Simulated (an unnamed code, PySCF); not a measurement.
Wanted: the gas-phase enthalpy of formation of [SiH3]c1nccs1 [1,3-thiazol-2-ylsilane] at 298 K. Reaction (SMILES): [SiH3]c1nccs1 [1,3-thiazol-2-ylsilane] + 4 C (CH4) + N (NH3) + S (H2S) -> C=C (C2H4) [ethene] + C=N (CH3N) + CN (CH5N) + 2 CS (CH4S) + C[SiH3]; bond separation energy.

Structures are relaxed separately at B3LYP-D3(BJ)/def2-TZVP in the unnamed code. Valence correlation only, unless marked. Open shells are spin-unrestricted. Spin-orbit coupling is left out. Non-relativistic. CBS marks a two-point X^-3 extrapolation of the correlation energy; Hartree-Fock from the larger set. [CCSD(T)-MP2]/basis is that difference in the basis named. Unstable Hartree-Fock reference: [SiH3]c1nccs1. Thermal terms are rigid-rotor harmonic-oscillator values from B3LYP-D3(BJ) frequencies (unnamed code or PySCF) at 298.15 K and 1 atm. 1 Eh = 627.5095 kcal/mol. PBE is always shown; the other two functionals were drawn at random. The atomisation route leaves out scalar relativity and anharmonic zero-point terms, the atoms' spin-orbit terms, and in the frozen-core level the core correlation. Atomic data: G2/97 table in ASE, which holds older values for B and Si.

Tabulated enthalpies of formation of the partners: C (CH4) -17.8 kcal/mol, ATcT 1.112; C=C (C2H4) 12.6 kcal/mol, ATcT 1.112; C=N (CH3N) 21.2 kcal/mol, ATcT 1.112; CN (CH5N) -5.0 kcal/mol, ATcT 1.112; CS (CH4S) -5.5 kcal/mol, G2/97 table; C[SiH3] -7.0 kcal/mol, G2/97 table; N (NH3) -10.9 kcal/mol, ATcT 1.112; S (H2S) -4.9 kcal/mol, G2/97 table. G2/97 and CRC values are older and not checked against later work.

```csv
level,computed ΔH of the reaction (kcal/mol),ΔHf by atomisation and measured atoms (kcal/mol)
PBE/def2-TZVPD (unnamed code),56.8,10.8
wB97M-V/def2-TZVPD (unnamed code),50.9,38.6
wB97X-V/def2-TZVPD (unnamed code),50.2,37.2
"RI-MP2/CBS(cc-pV(T+d)Z,cc-pV(Q+d)Z)+[CCSD(T)-MP2]/cc-pV(T+d)Z (unnamed code)",53.5,43.9
```

Task: Derive ΔHf from the reaction at each level, and compare how far the levels part by the two routes.

Result: 
The partners sum to 97.8 kcal/mol (products minus other reactants), so ΔHf = (97.8 - ΔH):
- PBE/def2-TZVPD: 41.0
- wB97M-V/def2-TZVPD: 46.9
- wB97X-V/def2-TZVPD: 47.6
- RI-MP2/CBS(cc-pV(T+d)Z,cc-pV(Q+d)Z)+[CCSD(T)-MP2]/cc-pV(T+d)Z: 44.3
All levels span 6.6 kcal/mol by the reaction and 33.1 by atomisation; without PBE they span 3.3 and 6.7. The target has no sound value in the tables used.
